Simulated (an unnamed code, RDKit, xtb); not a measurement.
**Isomers of C5H9O, a sample narrowed down**

Which of a sample of isomers of C5H9O is the most stable in the gas at 298.15 K, and what are its properties? The sample is small against all isomers, and the most stable one of this formula need not be in it. One structure proposed beforehand is put among the starts (marked given), to see whether the search confirms or beats it.

The funnel: GFN2-xTB relaxations, single points with a density functional, relaxations at PBE0-D3(BJ)/def2-SVP, harmonic vibrations (at GFN2-xTB), and a last energy at a higher level. All values are calculated.

4 further runs of the same task are left out: 3 that didn't finish, 1 set aside as unsound or not needed.

### Step 1. Drawing up candidates

Isomers were drawn by moving bonds and hydrogen atoms under normal valences; this is a sample, not all of them. O–O, O–halogen and N–halogen bonds and N–N–N chains are not drawn. That gives 40 candidates.

c020 CC1(C)C[C@@H]1[O]; c044 C=C(C)CC[O]; c060 C=C([O])CCC; c075 C/C=C(/C)C[O]; c091 C[C@@H]1C[C@@]1(C)[O]; c094 CCC/C=C/[O]; c123 C[C@@H]1C[C@H]1C[O]; c134 CC/C=C/C[O]; c144 C=C(C)[C@H](C)[O]; c190 C=CC[C@H](C)[O]; c198 C[C@@H]1CC[C@H]1[O]; c206 C=C[C@H]([O])CC; c216 CC/C=C(\C)[O]; c217 C/C=C\[C@H](C)[O]; c229 CC1([O])CCC1; c262 CCC/C=C\[O]; c279 C[C@H]1C[C@H]([O])C1; c281 C[C@@H]1C[C@]1(C)[O]; c291 CC(C)=C(C)[O]; c305 [O]C1CCCC1; c314 CC/C=C(/C)[O]; c327 C=CCC(C)[O]; c338 C=C[C@H](C)C[O]; c349 C[C@@H]1C[C@@H]1C[O]; c391 CC/C=C\C[O]; c416 C/C=C(\C)C[O]; c484 C[C@@H]1[C@H](C)[C@H]1[O]; c528 C/C=C\CC[O]; c626 C[C@H]1C[C@@H]([O])C1; c662 [O]CCC1CC1; c715 C[C@H]([O])C1CC1; c798 C/C=C/[C@H](C)[O]; c801 C[C@@H]1C([O])[C@H]1C; c806 CC(C)=CC[O]; c813 CC[C@@H]1C[C@@H]1[O]; c827 C=CCCC[O]; c836 C/C=C/CC[O]; c904 CC1(C[O])CC1; c974 C[C@@H]1CC[C@@H]1[O]; c987 CC[C@@H]1C[C@H]1[O].

Candidates are built by distance geometry, with a force field where one applies, in up to four conformers (letters a to d).

### Step 2. Search with GFN2-xTB

All 86 starts are relaxed the same way. One of them, c217b (drawn by moving bonds, embedded by distance geometry and MMFF94), in full:

start.xyz reads:

```xyz
15
c217b
C     -1.030145     1.453696    -0.045799
C     -0.807566     0.677589     1.208777
C      0.293484     0.022226     1.578912
C      1.675375    -0.175532     0.969025
C      2.000881     0.701286    -0.291866
O      1.755755    -1.408626     0.576871
H     -0.748535     0.917056    -0.941925
H     -2.048751     1.763650    -0.161794
H     -0.462697     2.425229    -0.003871
H     -1.691957     0.652724     1.880810
H      0.228390    -0.540501     2.541707
H      2.339260     0.195630     1.711204
H      3.071555     0.591043    -0.545935
H      1.837622     1.772862    -0.031930
H      1.420288     0.466729    -1.144352
```

Run with:

```sh
$ xtb start.xyz --gfn 2 --opt --uhf 1
```

The program printed, cut to the lines that bear on the results:

```text
* xtb version 6.7.1
[...]
          :  # basis functions                  33          :
[...]
          :  # electrons                        35          :
[...]
          :  Hamiltonian                  GFN2-xTB          :
[...]
          :  net charge                          0          :
          :  unpaired electrons                  1          :
[...]
   *** convergence criteria satisfied after 13 iterations ***
[...]
   *** GEOMETRY OPTIMIZATION CONVERGED AFTER 57 ITERATIONS ***
[...]
   *** convergence criteria satisfied after 3 iterations ***
[...]
         ::                     SUMMARY                     ::
         :::::::::::::::::::::::::::::::::::::::::::::::::::::
         :: total energy             -19.238651648305 Eh    ::
         :: gradient norm              0.000400139119 Eh/a0 ::
         :: HOMO-LUMO gap              4.141593059779 eV    ::
         ::.................................................::
         :: SCC energy               -19.500474339826 Eh    ::
         :: -> isotropic ES            0.034057020348 Eh    ::
         :: -> anisotropic ES          0.003374801831 Eh    ::
         :: -> anisotropic XC          0.007952778605 Eh    ::
         :: -> dispersion             -0.008247418751 Eh    ::
         :: repulsion energy           0.261822691521 Eh    ::
         :: add. restraining           0.000000000000 Eh    ::
         :: total charge              -0.000000000000 e     ::
         :::::::::::::::::::::::::::::::::::::::::::::::::::::
[...]
        18        1.0023           -0.3756387             -10.2216 (HOMO)
        19                         -0.2234379              -6.0801 (LUMO)
[...]
     #   Z          covCN         q      C6AA      α(0)
     1   6 C        3.754    -0.107    22.596     6.778
     2   6 C        2.885    -0.029    28.714     8.785
     3   6 C        2.887    -0.051    29.261     8.868
     4   6 C        3.723     0.164    18.058     6.068
     5   6 C        3.750    -0.120    22.869     6.820
     6   8 O        0.856    -0.412    21.929     6.278
     7   1 H        0.924     0.056     2.241     2.341
     8   1 H        0.925     0.058     2.219     2.329
     9   1 H        0.925     0.046     2.373     2.409
    10   1 H        0.925     0.050     2.325     2.384
    11   1 H        0.926     0.065     2.136     2.286
    12   1 H        0.919     0.121     1.605     1.981
    13   1 H        0.925     0.058     2.219     2.329
    14   1 H        0.925     0.040     2.449     2.447
[...]
     #   Z sym  total        # sym  WBO       # sym  WBO       # sym  WBO
 ---------------------------------------------------------------------------
     1   6 C    3.997 --     2 C    1.046     9 H    0.973     8 H    0.965
                             7 H    0.964
     2   6 C    3.988 --     3 C    1.883     1 C    1.046    10 H    0.956
     3   6 C    3.978 --     2 C    1.883    11 H    0.958     4 C    0.938
     4   6 C    3.970 --     6 O    1.279     3 C    0.938     5 C    0.935
                            12 H    0.786
     5   6 C    3.992 --    14 H    0.988    13 H    0.983    15 H    0.976
                             4 C    0.935
     6   8 O    1.656 --     4 C    1.279    12 H    0.106
     7   1 H    0.997 --     1 C    0.964
     8   1 H    0.997 --     1 C    0.965
     9   1 H    0.998 --     1 C    0.973
    10   1 H    0.997 --     2 C    0.956
[...]
molecular dipole:
                 x           y           z       tot (Debye)
 q only:       -1.114       0.721      -0.864
   full:       -1.263       0.834      -0.978       4.580
molecular quadrupole (traceless):
[...]
          | TOTAL ENERGY              -19.238651648305 Eh   |
          | GRADIENT NORM               0.000400139119 Eh/α |
          | HOMO-LUMO GAP               4.141593059779 eV   |
           -------------------------------------------------
[...]
```

### Step 3. What the search left

86 of the 86 relaxations converged; 7 ended on a minimum already found. 79 distinct structures remain, the lowest 22 here:

```csv
label,start,SMILES after,spin,energy (kcal/mol)
c291a,drawn,CC(C)=C(C)[O],doublet,0.0
c314a,drawn,CC/C=C(/C)[O],doublet,6.1
c216b,drawn,CC/C=C(\C)[O],doublet,6.8
c216a,drawn,CC/C=C(\C)[O],doublet,7.6
c314b,drawn,CC/C=C(/C)[O],doublet,8.5
c305a,drawn,[O]C1CCCC1,doublet,11.3
c262b,drawn,CCC/C=C\[O],doublet,12.2
c094b,drawn,CCC/C=C/[O],doublet,12.2
c262a,drawn,CCC/C=C\[O],doublet,12.4
c094a,drawn,CCC/C=C/[O],doublet,12.5
c281a,drawn,[CH3][CH]1[CH2][C]1([CH3])[O] ‡,doublet,12.9
c020a,drawn,[CH3][C]1([CH3])[CH2][CH]1[O] ‡,doublet,13.0
c094c,drawn,CCC/C=C/[O],doublet,13.1
c262c,drawn,CCC/C=C\[O],doublet,13.2
c091a,drawn,[CH3][CH]1[CH2][C]1([CH3])[O] ‡,doublet,13.7
c801a,drawn,[CH3][CH]1[CH]([CH3])[CH]1[O] ‡,doublet,14.2
c484a,drawn,[CH3][CH]1[CH]([CH3])[CH]1[O] ‡,doublet,14.7
c060c,drawn,C=C([O])CCC,doublet,15.1
c060a,drawn,C=C([O])CCC,doublet,15.2
c060b,drawn,C=C([O])CCC,doublet,15.3
c987a,drawn,[CH3][CH2][CH]1[CH2][CH]1[O] ‡,doublet,17.3
c813b,drawn,[CH3][CH2][CH]1[CH2][CH]1[O] ‡,doublet,17.6
```

‡ marks the bonded skeleton alone, with all bonds drawn single: no Lewis structure was assigned that passes a check against the bond lengths.

GFN2-xTB has no spin polarisation, so it can't rank spin states and is rough for open shells.

### Step 4. Second filter: single points

A choice of the minima (the low ones first, few conformers of a pattern, up to a cap) and the lowest that fell apart get a single point at r2SCAN-D4/def2-SVP on the tight-binding geometry, and one at HF/STO-3G for comparison. Within 30 kcal/mol but not screened, among others: c094c, c262c, c091a, c801a, c484a, c060c, c060a, c060b, c987a, c813b and 17 more. The first, c291a:

input.yaml reads:

```yaml
basis:
  gaussian: {orbitals: def2-SVP}
crystal:
  periodic: [false, false, false]
  atoms:
    - {symbol: C, position_ang: [-0.480495, 1.404953, -0.283854]}
    - {symbol: C, position_ang: [0.168398, 0.609203, 0.785867]}
    - {symbol: C, position_ang: [-0.652406, 0.263412, 1.971155]}
    - {symbol: C, position_ang: [1.526665, 0.158578, 0.744524]}
    - {symbol: C, position_ang: [2.366782, 0.506691, -0.468983]}
    - {symbol: O, position_ang: [2.012577, -0.500527, 1.667427]}
    - {symbol: H, position_ang: [0.181148, 1.618280, -1.115854]}
    - {symbol: H, position_ang: [-1.358015, 0.875219, -0.661997]}
    - {symbol: H, position_ang: [-0.844931, 2.350808, 0.124587]}
    - {symbol: H, position_ang: [-1.526447, -0.322466, 1.679297]}
    - {symbol: H, position_ang: [-0.055887, -0.309969, 2.676213]}
    - {symbol: H, position_ang: [-1.024733, 1.165439, 2.461123]}
    - {symbol: H, position_ang: [1.925219, 0.092087, -1.372923]}
    - {symbol: H, position_ang: [3.360003, 0.086243, -0.335588]}
    - {symbol: H, position_ang: [2.451357, 1.586011, -0.578958]}
magnetization: {spin_polarized: true, initial_magnetization: 1}
hamiltonian: {xc: r2scan, dispersion: d4}
scf: {lower_state_search: off}
```

Run with:

```sh
$ dft run input.yaml --threads 2 --pin off --max-ram 4350MiB --events-out events.jsonl --progress --plain --runs-dir runs
```

The program printed, cut to the lines that bear on the results:

```text
Warning: RAYON_NUM_THREADS=2 ignored (pool sized by the plan → 2); use --threads N
Functional definition: r2SCAN
  name "r2SCAN"
[...]
1455 factors; their error is unknown
[...]
mean field -7368.21767350 eV, -270.7770051438 hartree, gradient 6.8e-6 eV, S^2 0.764523; 0 other end points of the search recorded, 0 dependent functions left out
reference -7368.21768484 eV, -270.7770055607 hartree; 24, 23 occupied and 105, 106 virtual orbitals, 1455 factors
Total energy: -7368.29680089 eV, -270.7799130219 hartree
Checks for a lower state left out: stability, starts, cluster_reference, orbital_swaps, neighbouring_geometries, increment
```

It took 16 s on 2 threads of AMD EPYC (Zen 3), shared host.

Relative energies in kcal/mol, each column from its lowest structure that stays in one piece:

```csv
label,SMILES,spin,GFN2-xTB,HF/STO-3G,r2SCAN-D4/def2-SVP
c291a,CC(C)=C(C)[O],doublet,0.0,14.4,0.0
c314a,CC/C=C(/C)[O],doublet,6.1,18.2,5.9
c216b,CC/C=C(\C)[O],doublet,6.8,18.4,7.4
c216a,CC/C=C(\C)[O],doublet,7.6,18.3,7.7
c314b,CC/C=C(/C)[O],doublet,8.5,20.5,7.9
c262b,CCC/C=C\[O],doublet,12.2,22.1,11.8
c262a,CCC/C=C\[O],doublet,12.4,21.9,11.8
c094b,CCC/C=C/[O],doublet,12.2,22.1,12.9
c094a,CCC/C=C/[O],doublet,12.5,21.7,12.9
c305a,[O]C1CCCC1,doublet,11.3,0.0,23.6
c281a,[CH3][CH]1[CH2][C]1([CH3])[O] ‡,doublet,12.9,44.1,25.1
c020a,[CH3][C]1([CH3])[CH2][CH]1[O] ‡,doublet,13.0,45.5,25.3
```

‡ marks the bonded skeleton alone, with all bonds drawn single: no Lewis structure was assigned that passes a check against the bond lengths.

Measured from c291a, GFN2-xTB misplaces c020a by 12 kcal/mol against r2SCAN-D4/def2-SVP, so minima dropped on its energies alone could hide the lowest isomer.

### Step 5. Relaxing the best candidates

5 candidates are relaxed at PBE0-D3(BJ)/def2-SVP (chosen among the lowest in one piece); 1 did not finish. The first, c291a:

input.yaml, as its differences from that of step 4:

```diff
@@ -1,3 +1 @@
-basis:
-  gaussian: {orbitals: def2-SVP}
 crystal:
@@ -20,4 +18,12 @@
     - {symbol: H, position_ang: [2.451357, 1.586011, -0.578958]}
-magnetization: {spin_polarized: true, initial_magnetization: 1}
-hamiltonian: {xc: r2scan, dispersion: d4}
-scf: {lower_state_search: off}
+basis:
+  gaussian:
+    orbitals: def2-SVP
+magnetization:
+  spin_polarized: true
+  initial_magnetization: 1
+relax:
+  f_tol: 0.006
+hamiltonian:
+  xc: pbe0
+  dispersion: d3bj
```

Run with:

```sh
$ dft run input.yaml --threads 2 --pin off --max-ram 4350MiB --events-out events.jsonl --progress --plain --runs-dir runs
```

The program printed, cut to the lines that bear on the results:

```text
Warning: RAYON_NUM_THREADS=2 ignored (pool sized by the plan → 2); use --threads N
[...]
Functional definition: PBE0
  name "PBE0"
[...]
1469 factors; integrals over basis functions are off by at most 3.4e-4 eV
[...]
mean field -7363.94209536 eV, -270.6198805451 hartree, gradient 3.3e-5 eV, S^2 0.766118; 0 other end points of the search recorded, 0 dependent functions left out
[...]
reference -7363.94212264 eV, -270.6198815479 hartree; 24, 23 occupied and 105, 106 virtual orbitals, 1469 factors
relax step   1: F+E_penalty+E_count = -7364.21467175 eV  Δ(F+E_penalty+E_count) = +0.000e0 eV  max|allowed force component| = 7.050e-1 eV/Å  Δτ_max = 0.0000 Å  (36 SCF iters, accepted)
[...]
relax step   5: F+E_penalty+E_count = -7364.25179480 eV  Δ(F+E_penalty+E_count) = +7.561e-5 eV  max|allowed force component| = 7.943e-2 eV/Å  Δτ_max = 0.0106 Å  (33 SCF iters, rejected (line search))
[...]
Atom 5 at     2.015597    -0.499289     1.659185 Å, force    -0.000269    -0.000572     0.001358 eV/Å
Atom 6 at     0.174565     1.625682    -1.129125 Å, force    -0.000319     0.000136    -0.000123 eV/Å
Atom 7 at    -1.379365     0.881743    -0.676462 Å, force    -0.000035     0.000144    -0.000061 eV/Å
Atom 8 at    -0.862288     2.368356     0.114414 Å, force    -0.000065    -0.000043    -0.000095 eV/Å
Atom 9 at    -1.546126    -0.329311     1.696835 Å, force    -0.000292     0.000335    -0.000262 eV/Å
Atom 10 at    -0.056688    -0.323123     2.697819 Å, force     0.001809    -0.000363    -0.000750 eV/Å
Atom 11 at    -1.036554     1.166021     2.485743 Å, force     0.000218     0.000327    -0.000051 eV/Å
Atom 12 at     1.951729     0.095461    -1.396989 Å, force     0.000343    -0.000043     0.000076 eV/Å
Atom 13 at     3.382045     0.072581    -0.321091 Å, force     0.000984    -0.000296     0.000353 eV/Å
Atom 14 at     2.477174     1.591338    -0.600686 Å, force    -0.000281     0.000107     0.000208 eV/Å
Dipole moment:    -0.407128     0.359856    -0.411122 e Å
```

Run time: 2.5 min. Hardware: 2 threads of AMD EPYC (Zen 3), shared host; peak memory 0.47 GiB.

Energy change by step (eV): 0.0000, -0.0332, -0.0372, -0.0372, -0.0371, -0.0374.

After the run. Bond lengths: C1–C2 1.487 Å, C2–C3 1.485 Å, C2–C4 1.453 Å, C4–C5 1.514 Å, C4–O6 1.230 Å, C1–H7 1.097 Å, C1–H8 1.105 Å, C1–H9 1.105 Å, C3–H10 1.105 Å, C3–H11 1.097 Å, C3–H12 1.105 Å, C5–H13 1.101 Å, C5–H14 1.097 Å, C5–H15 1.101 Å. Some angles: C1–C2–C3 118.2°, C1–C2–C4 123.4°, C3–C2–C4 118.4°, C2–C4–C5 119.5°, C2–C4–O6 120.5°, C5–C4–O6 120.0°, C2–C1–H7 113.7°, C2–C1–H8 110.6°, C2–C1–H9 110.6°, C2–C3–H10 110.9°.

### Step 6. Ranking at PBE0-D3(BJ)/def2-SVP

```csv
label,spin,r2SCAN-D4/def2-SVP (kcal/mol),"PBE0-D3(BJ)/def2-SVP, relaxed (kcal/mol)",time
c291a,doublet,0.0,0.0,2.5 min
c314a,doublet,5.9,5.3,7 min
c216b,doublet,7.4,7.0,2.9 min
c314b,doublet,7.9,7.5,2.4 min
```

c291a: Bond lengths: C1–C2 1.487 Å, C2–C3 1.485 Å, C2–C4 1.453 Å, C4–C5 1.514 Å, C4–O6 1.230 Å, C1–H7 1.097 Å, C1–H8 1.105 Å, C1–H9 1.105 Å, C3–H10 1.105 Å, C3–H11 1.097 Å, C3–H12 1.105 Å, C5–H13 1.101 Å, C5–H14 1.097 Å, C5–H15 1.101 Å. Some angles: C1–C2–C3 118.2°, C1–C2–C4 123.4°, C3–C2–C4 118.4°, C2–C4–C5 119.5°, C2–C4–O6 120.5°, C5–C4–O6 120.0°, C2–C1–H7 113.7°, C2–C1–H8 110.6°, C2–C1–H9 110.6°, C2–C3–H10 110.9°.

c314a: Bond lengths: C1–C2 1.528 Å, C2–C3 1.481 Å, C3–C4 1.448 Å, C4–C5 1.512 Å, C4–O6 1.228 Å, C1–H7 1.100 Å, C1–H8 1.102 Å, C1–H9 1.101 Å, C2–H10 1.101 Å, C2–H11 1.108 Å, C3–H12 1.097 Å, C5–H13 1.101 Å, C5–H14 1.102 Å, C5–H15 1.097 Å. Some angles: C1–C2–C3 113.4°, C2–C3–C4 122.1°, C3–C4–C5 117.7°, C3–C4–O6 121.0°, C5–C4–O6 121.3°, C1–C2–H10 111.2°, C1–C2–H11 108.7°, C3–C2–H10 108.0°, C3–C2–H11 108.6°, C2–C1–H7 110.8°.

c216b: Bond lengths: C1–C2 1.521 Å, C2–C3 1.486 Å, C3–C4 1.443 Å, C4–C5 1.513 Å, C4–O6 1.229 Å, C1–H7 1.101 Å, C1–H8 1.100 Å, C1–H9 1.101 Å, C2–H10 1.108 Å, C2–H11 1.108 Å, C3–H12 1.095 Å, C5–H13 1.097 Å, C5–H14 1.102 Å, C5–H15 1.102 Å. Some angles: C1–C2–C3 114.0°, C2–C3–C4 125.3°, C3–C4–C5 118.7°, C3–C4–O6 120.2°, C5–C4–O6 121.1°, C1–C2–H10 110.0°, C1–C2–H11 110.1°, C3–C2–H10 109.2°, C3–C2–H11 109.2°, C2–C1–H7 111.1°.

c314b: Bond lengths: C1–C2 1.521 Å, C2–C3 1.485 Å, C3–C4 1.442 Å, C4–C5 1.516 Å, C4–O6 1.231 Å, C1–H7 1.101 Å, C1–H8 1.098 Å, C1–H9 1.098 Å, C2–H10 1.109 Å, C2–H11 1.109 Å, C3–H12 1.096 Å, C5–H13 1.101 Å, C5–H14 1.098 Å, C5–H15 1.100 Å. Some angles: C1–C2–C3 119.3°, C2–C3–C4 127.7°, C3–C4–C5 117.9°, C3–C4–O6 122.5°, C5–C4–O6 119.6°, C1–C2–H10 109.8°, C1–C2–H11 109.8°, C3–C2–H10 106.9°, C3–C2–H11 106.9°, C2–C1–H7 109.5°.

### Step 7. Are they minima? Harmonic frequencies

The lowest few in one piece go on as finalists. In this search the thermal terms come from GFN2-xTB at its own nearest minimum. The first, c291a:

start.xyz reads:

```xyz
15
c291a
C     -0.489828     1.407296    -0.284226
C      0.155382     0.609949     0.792832
C     -0.655879     0.257608     1.985670
C      1.535596     0.157766     0.737222
C      2.383874     0.501886    -0.469105
O      2.015597    -0.499289     1.659185
H      0.174565     1.625682    -1.129125
H     -1.379365     0.881743    -0.676462
H     -0.862288     2.368356     0.114414
H     -1.546126    -0.329311     1.696835
H     -0.056688    -0.323123     2.697819
H     -1.036554     1.166021     2.485743
H      1.951729     0.095461    -1.396989
H      3.382045     0.072581    -0.321091
H      2.477174     1.591338    -0.600686
```

Run with:

```sh
$ xtb start.xyz --gfn 2 --ohess tight --uhf 1
```

The program printed, cut to the lines that bear on the results:

```text
* xtb version 6.7.1
[...]
          :  # basis functions                  33          :
[...]
          :  # electrons                        35          :
[...]
          :  Hamiltonian                  GFN2-xTB          :
[...]
          :  net charge                          0          :
          :  unpaired electrons                  1          :
[...]
   *** convergence criteria satisfied after 11 iterations ***
[...]
   *** GEOMETRY OPTIMIZATION CONVERGED AFTER 5 ITERATIONS ***
[...]
   *** convergence criteria satisfied after 3 iterations ***
[...]
         ::                     SUMMARY                     ::
         :::::::::::::::::::::::::::::::::::::::::::::::::::::
         :: total energy             -19.298844461881 Eh    ::
         :: gradient norm              0.000496602144 Eh/a0 ::
         :: HOMO-LUMO gap              4.228602581916 eV    ::
         ::.................................................::
         :: SCC energy               -19.559189015954 Eh    ::
         :: -> isotropic ES            0.033595015197 Eh    ::
         :: -> anisotropic ES          0.002569136817 Eh    ::
         :: -> anisotropic XC          0.008131103304 Eh    ::
         :: -> dispersion             -0.008265092232 Eh    ::
         :: repulsion energy           0.260344554073 Eh    ::
         :: add. restraining           0.000000000000 Eh    ::
         :: total charge               0.000000000000 e     ::
         :::::::::::::::::::::::::::::::::::::::::::::::::::::
[...]
        18        1.0000           -0.3453510              -9.3975 (HOMO)
        19                         -0.1899528              -5.1689 (LUMO)
[...]
molecular dipole:
                 x           y           z       tot (Debye)
 q only:       -1.054       0.756      -0.732
   full:       -1.185       0.898      -0.916       4.439
molecular quadrupole (traceless):
[...]
          | TOTAL ENERGY              -19.298844461882 Eh   |
          | TOTAL ENTHALPY            -19.165774372228 Eh   |
          | TOTAL FREE ENERGY         -19.205119168289 Eh   |
          | GRADIENT NORM               0.000496281626 Eh/α |
[...]
```

### Step 8. Zero-point energy and free-energy terms

As xtb prints them, at 298.15 K, with its own treatment of low modes:

```csv
label,SMILES,spin,lowest mode (cm⁻¹),zero-point (kcal/mol),G − E (kcal/mol)
c291a,CC(C)=C(C)[O],doublet,107i,78.3,58.8
c314a,CC/C=C(/C)[O],doublet,42,78.5,58.3
c216b,CC/C=C(\C)[O],doublet,41,78.6,58.7
c314b,CC/C=C(/C)[O],doublet,99i,78.4,59.0
```

c291a, c314b keep an imaginary mode, so the thermal terms were not taken at a true minimum.

(Part 1 of 2 ends here.)
